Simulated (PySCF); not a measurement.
# SiH4O (silanol) at 6 levels

Aim: a comparison of 6 runs (HF/3-21G, HF/def2-SVP, B3LYP/6-31G*, PBE0/def2-SVP, CAM-B3LYP/6-311G**, TPSS/def2-TZVP) of SiH4O (silanol). 

The results are computed with PySCF 2.14.0.

## 1. The system as given

SiH4O: 6 atoms, total charge 0, spin state singlet. As SMILES, `O[SiH3]`. The coordinates come from a PBE0-D4/def2-TZVP relaxation.

Bond lengths: O1–Si2 1.648 Å, O1–H3 0.957 Å, Si2–H4 1.489 Å, Si2–H5 1.481 Å, Si2–H6 1.489 Å. Angles: O1–Si2–H4 111.7°, O1–Si2–H5 105.9°, O1–Si2–H6 111.7°, Si2–O1–H3 117.9°, H4–Si2–H5 109.9°, H4–Si2–H6 107.9°, H5–Si2–H6 109.9°.

## 2. Energy and forces at HF/3-21G (run 1)

job.py reads:

```python
from pyscf import gto

mol = gto.M(
    atom='''
O      1.203189    -1.946985     0.791795
Si    -0.067463     0.654790    -0.353379
H      0.130580    -3.078742     1.709635
H     -2.132178     0.086360    -2.178476
H      2.004055     2.012369    -1.654644
H     -1.138182     2.272207     1.685069
''',
    verbose=3,
    max_memory=1860,
    spin=0,
    unit='bohr',
    basis='3-21g',
)

myscf = mol.RHF()
myscf.conv_tol = 1e-10
myscf.kernel()
if not myscf.converged:
    myscf = myscf.newton().run(myscf.mo_coeff, myscf.mo_occ)

energy = myscf.e_tot
print('Final energy', energy)
grad = myscf.nuc_grad_method().kernel()
myscf.analyze()
```

Launch:

```bash
$ OMP_NUM_THREADS=1 python job.py
```

Output:

```text
converged SCF energy = -364.178276684198
Final energy -364.1782766841983
--------------- RHF gradients ---------------
         x                y                z
0 O    -0.0027128564     0.0174757351    -0.0091994085
1 Si     0.0028811035    -0.0246893185     0.0132273583
2 H    -0.0036850856     0.0110368994    -0.0052953794
3 H     0.0002836374    -0.0013906791     0.0001670713
4 H     0.0027581403    -0.0014954718     0.0001316287
5 H     0.0004750607    -0.0009371650     0.0009687295
----------------------------------------------
**** MO energy ****
MO #1   energy= -68.3277464837485  occ= 2
MO #2   energy= -20.4434536161408  occ= 2
MO #3   energy= -6.13541590024257  occ= 2
MO #4   energy= -4.2317383999161   occ= 2
MO #5   energy= -4.23118519648332  occ= 2
MO #6   energy= -4.23116939433156  occ= 2
MO #7   energy= -1.33386925586143  occ= 2
MO #8   energy= -0.761161924894526 occ= 2
MO #9   energy= -0.640343038257301 occ= 2
MO #10  energy= -0.545673080633082 occ= 2
MO #11  energy= -0.535149683988115 occ= 2
MO #12  energy= -0.464320867931849 occ= 2
MO #13  energy= -0.445168802936363 occ= 2
MO #14  energy= 0.157386566034831  occ= 0
MO #15  energy= 0.226645802696199  occ= 0
MO #16  energy= 0.23921662722866   occ= 0
MO #17  energy= 0.280922835447354  occ= 0
MO #18  energy= 0.337506965259572  occ= 0
MO #19  energy= 0.452518857832832  occ= 0
MO #20  energy= 0.474026794449946  occ= 0
MO #21  energy= 0.486108720026655  occ= 0
MO #22  energy= 0.642294029856977  occ= 0
MO #23  energy= 1.26672050324225   occ= 0
MO #24  energy= 1.33127339276608   occ= 0
MO #25  energy= 1.34378402109202   occ= 0
MO #26  energy= 1.35815975950485   occ= 0
MO #27  energy= 1.84688823520668   occ= 0
MO #28  energy= 1.89269938526769   occ= 0
MO #29  energy= 2.07746145262507   occ= 0
MO #30  energy= 3.11071473813532   occ= 0
 ** Mulliken atomic charges  **
charge of    0O =     -0.69316
charge of    1Si =      0.79779
charge of    2H =      0.30127
charge of    3H =     -0.14500
charge of    4H =     -0.11591
charge of    5H =     -0.14499
Dipole moment(X, Y, Z, Debye): -1.72743, -0.21093,  0.56553
```

Run time: 1.5 s. Hardware: 1 thread of Intel Xeon at 2.70GHz, shared host; peak memory 0.12 GiB.

## 3. Energy and gradient at HF/def2-SVP (run 2)

job.py reads:

```python
import pyscf.grad
from pyscf import gto

molecule = gto.M(
    atom='''
O        0.636700      -1.030300       0.419000
Si      -0.035700       0.346500      -0.187000
H        0.069100      -1.629200       0.904700
H       -1.128300       0.045700      -1.152800
H        1.060500       1.064900      -0.875600
H       -0.602300       1.202400       0.891700
''',
    charge=0,
    verbose=4,
    max_memory=1860,
    basis='def2-svp',
)

myscf = molecule.RHF()
myscf.conv_tol = 1e-10
myscf.kernel()
if not myscf.converged:
    myscf = myscf.newton().run(myscf.mo_coeff, myscf.mo_occ)

e_tot = myscf.e_tot
print('E = %.10f Eh' % e_tot)
grad = myscf.Gradients().kernel()
myscf.analyze()
```

Launch:

```bash
$ OMP_NUM_THREADS=1 python job.py
```

Output:

```text
PySCF version 2.14.0

[... 75 lines left out ...]
One-electron Energy =                 -635.469615406524554
[... 12 lines left out ...]
MO #8   energy= -0.759949954197936 occ= 2
[... 10 lines left out ...]
MO #19  energy= 0.356043764400447  occ= 0
[... 10 lines left out ...]
MO #30  energy= 1.13980167865628   occ= 0
[... 10 lines left out ...]
MO #41  energy= 1.98962520156216   occ= 0
[... 10 lines left out ...]
MO #52  energy= 4.08726532559069   occ= 0
[... 61 lines left out ...]
Dipole moment(X, Y, Z, Debye): -1.35774, -0.36963,  0.55993
```

It took 1.7 s on 1 thread of Intel Xeon at 2.70GHz, shared host; peak memory 0.13 GiB.

## 4. Energy and forces at B3LYP/6-31G(d) (Cartesian functions) (run 3)

run.py reads:

```python
from pyscf import gto, dft

mol = gto.Mole()
mol.atom = [
    ('O', (0.636700, -1.030300, 0.419000)),
    ('Si', (-0.035700, 0.346500, -0.187000)),
    ('H', (0.069100, -1.629200, 0.904700)),
    ('H', (-1.128300, 0.045700, -1.152800)),
    ('H', (1.060500, 1.064900, -0.875600)),
    ('H', (-0.602300, 1.202400, 0.891700)),
]
mol.charge = 0
mol.verbose = 3
mol.cart = True
mol.basis = '6-31g*'
mol.max_memory = 1860
mol.build()

ks = dft.RKS(mol, xc='b3lyp')
ks.grids.level = 5
ks.conv_tol = 1e-10
ks.kernel()
if not ks.converged:
    ks = ks.newton().run(ks.mo_coeff, ks.mo_occ)

etot = ks.e_tot
print('Final energy', etot)
grad = ks.nuc_grad_method().kernel()
ks.analyze()
```

Launch:

```bash
$ OMP_NUM_THREADS=1 python run.py
```

Output:

```text
converged SCF energy = -367.142523687003
[... 12 lines left out ...]
MO #2   energy= -19.1511610394625  occ= 2
[... 7 lines left out ...]
MO #10  energy= -0.378710903610465 occ= 2
[... 7 lines left out ...]
MO #18  energy= 0.138134997351552  occ= 0
[... 7 lines left out ...]
MO #26  energy= 0.656144801564774  occ= 0
[... 7 lines left out ...]
MO #34  energy= 1.1978642311853    occ= 0
[... 7 lines left out ...]
MO #42  energy= 3.63493202792281   occ= 0
[... 7 lines left out ...]
Dipole moment(X, Y, Z, Debye): -1.26326, -0.44380,  0.57752
```

Wall time 11 s (1 thread of Intel Xeon at 2.70GHz, shared host); peak memory 0.46 GiB.

Runs 4 to 5 aren't shown in full; the table further down has their settings and results.

## 5. Energy and gradient at TPSS/def2-TZVP (run 6)

input.py reads:

```python
import pyscf.grad
from pyscf import gto, dft

system = gto.M(
    atom='''
O        0.636700      -1.030300       0.419000
Si      -0.035700       0.346500      -0.187000
H        0.069100      -1.629200       0.904700
H       -1.128300       0.045700      -1.152800
H        1.060500       1.064900      -0.875600
H       -0.602300       1.202400       0.891700
''',
    basis='def2-tzvp',
    max_memory=1860,
    verbose=3,
    charge=0,
)

calc0 = dft.RKS(system, xc='tpss')
calc0.conv_tol = 1e-10
calc0.grids.level = 5
calc0.kernel()
if not calc0.converged:
    calc0 = calc0.newton().run(calc0.mo_coeff, calc0.mo_occ)

e_final = calc0.e_tot
print(f'total energy: {e_final:.8f} hartree')
grad = calc0.Gradients().kernel()
dip = calc0.dip_moment()
pop, q = calc0.mulliken_pop()
```

Launch:

```bash
$ OMP_NUM_THREADS=1 python input.py
```

Output:

```text
converged SCF energy = -367.231914243034
total energy: -367.23191424 hartree
[... 9 lines left out ...]
Dipole moment(X, Y, Z, Debye): -1.07929, -0.52037,  0.57336
[... 99 lines left out ...]
charge of    5H =     -0.05608
```

Wall time 40 s (1 thread of Intel Xeon at 2.70GHz, shared host); peak memory 0.9 GiB.

## 6. All runs side by side

```csv
run,level,Cartesian functions,integration grid,energy (Eh),dipole moment (D),HOMO energy (eV),LUMO energy (eV),wall time
1,HF/3-21G,no,–,-364.178277,1.83,-12.11,4.28,1.5 s
2,HF/def2-SVP,no,–,-366.002177,1.51,-12.39,4.01,1.7 s
3,B3LYP/6-31G* (Cartesian functions),yes,5,-367.142524,1.46,-8.21,0.24,11 s
4,PBE0/def2-SVP,no,5,-366.783177,1.39,-8.55,0.68,11 s
5,CAM-B3LYP/6-311G**,no,5,-367.157421,1.49,-10.07,1.03,21 s
6,TPSS/def2-TZVP,no,5,-367.231914,1.33,-7.39,-0.58,40 s
```

## 7. Results

| quantity | value |
| --- | --- |
| run 6: total energy | -367.23191 Eh |
| run 6: dipole moment | 1.33 D |
| run 6: HOMO energy | -7.39 eV |
| run 6: LUMO energy | -0.58 eV |
| run 6: HOMO–LUMO gap | 6.81 eV |
| run 6: largest force on an atom | 0.451 eV/Å |

**Reading.** The dipole moment (its size) runs from 1.33 D (TPSS/def2-TZVP) to 1.83 D (HF/3-21G). The two ends differ in method and basis. The HOMO–LUMO gap runs from 6.81 eV (TPSS/def2-TZVP) to 16.40 eV (HF/def2-SVP). Totals of different functionals can't be ranked against each other. All runs together took 85 s, the longest 40 s.
